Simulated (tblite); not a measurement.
ClNa, charge -1, doublet, at the geometry of the source list (GFN-xTB shapes and energies of metal compounds can be far from the true ones) (a state made from the parent by changing its charge; the spin is typed, not shown lowest); tblite with GFN1-xTB.

tblite was given this input:
```
$ tblite run mol.xyz --method gfn1 --charge -1 --spin 1 --guess eeq --json tblite.json --no-restart

# file mol.xyz
2

Na    -0.68920000    -0.60870000    -0.64730000
Cl     0.68920000     0.60870000     0.64730000
```

What the program printed (banner, timings and long lists left out):

```
xTB calculator
 | screened Coulomb repulsion
 | Coulomb electrostatics
 |  * isotropic Klopman-Ohno-Mataga-Nishimoto electrostatics
 |  * onsite third-order electrostatics
 | DFT-D3(BJ) dispersion correction

halogen bonding energy    0.0000000000000E+00 Eh
repulsion energy          6.9583420220143E-03 Eh
dispersion energy        -2.3670442503277E-04 Eh
number of electrons       9.0000000000000E+00 e
integral cutoff           4.0000000000000E+01 bohr

------------------------------------------------------------
  cycle        total energy    energy error   density error
------------------------------------------------------------
      1     -4.704066926989  -4.7107886E+00   2.6919186E-01
      2     -4.704583505150  -5.1657816E-04   1.5481912E-01
      3     -4.704808584361  -2.2507921E-04   2.6902804E-03
      4     -4.704808630569  -4.6207607E-08   1.1811175E-03
      5     -4.704808640850  -1.0280707E-08   7.9883630E-05
      6     -4.704808640875  -2.5758062E-11   2.2128280E-05
      7     -4.704808640879  -3.7010395E-12   1.1709922E-08
------------------------------------------------------------

electronic energy        -4.7115302784760E+00 Eh
total energy             -4.7048086408791E+00 Eh

Post processing:
 | Mayer-Wiberg bond orders

[Info] JSON dump of results written to 'tblite.json'
```
